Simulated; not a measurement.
Input for the program: R-CCSD(T)/def2-SVPD on SiH4 (SMILES [SiH4]) with ghost functions, monomers drawn apart or pushed together.

Input:
```yaml
crystal:
  periodic: [false, false, false]
  atoms:
    - {symbol: Si, position_ang: [0.00474387, -0.08228078, 0.19729922]}
    - {symbol: H, position_ang: [0.31397630, -0.62958426, -1.14309886]}
    - {symbol: H, position_ang: [-1.42185911, 0.30733567, 0.25608056]}
    - {symbol: H, position_ang: [0.85178177, 1.10246107, 0.45833281]}
    - {symbol: H, position_ang: [0.27391406, -1.11349795, 1.22468440]}
basis:
  gaussian:
    orbitals: def2-SVPD
    ghost_atoms:
      - {symbol: As, position_ang: [0.12115030, 0.50330607, 4.67290482]}
      - {symbol: H, position_ang: [-0.61696526, 1.09383253, 5.87060342]}
      - {symbol: H, position_ang: [-0.71389444, -0.77138272, 4.71591126]}
      - {symbol: H, position_ang: [-0.84107778, 1.16156360, 3.68936525]}
magnetization: {spin_polarized: false}
correlation: {method: ccsd_t, electrons: outside_noble_gas}
scf: {lower_state_search: off}
```

Output:

```
Functional definition: HF
[...]
these checks for a lower state are left out or cut short: stability, starts, cluster_reference, orbital_swaps, neighbouring_geometries, increment
integrals: 0.18 GiB planned
1004 factors; integrals over basis functions are off by at most 9.4e-4 eV
mean field: 0.21 GiB planned
mean field evaluation 1: about -7922.1968 eV, gradient 9.6e0 eV
mean field evaluation 2: about -7922.1966 eV, gradient 9.6e0 eV
mean field evaluation 4: about -7922.7652 eV, gradient 3.5e-1 eV
mean field evaluation 8: about -7922.7659 eV, gradient 2.2e-5 eV
mean field -7922.76592374 eV, -291.1562774539 hartree, gradient 4.8e-7 eV, S^2 0.000000; 0 other end points of the search recorded, 0 dependent functions left out
5 core orbitals not correlated
reference -7922.76592374 eV, -291.1562774539 hartree; 4, 4 occupied and 109, 109 virtual orbitals, 1004 factors
second order -3.29764851 eV of doubles, -0.00000000 eV of singles
coupled cluster: 0.53 GiB planned
cycle   1  -3.92451220 eV  change   -6.3e-1 eV  update   5.5e-2
cycle   2  -4.14374736 eV  change   -2.2e-1 eV  update   1.8e-2
cycle   3  -4.14783360 eV  change   -4.1e-3 eV  update   4.1e-3
cycle   4  -4.14671826 eV  change    1.1e-3 eV  update   1.3e-3
cycle   5  -4.14648492 eV  change    2.3e-4 eV  update   3.8e-4
cycle   6  -4.14644152 eV  change    4.3e-5 eV  update   8.0e-5
cycle   7  -4.14644559 eV  change   -4.1e-6 eV  update   2.3e-5
cycle   8  -4.14645066 eV  change   -5.1e-6 eV  update   6.4e-6
perturbative correction -0.07803067 eV, -0.0028675742 hartree
Total energy: -7926.99040507 eV, -291.3115242792 hartree
Checks for a lower state left out: stability, starts, cluster_reference, orbital_swaps, neighbouring_geometries, increment
```

The run converged.

Cost: around 4 core-seconds (rough).
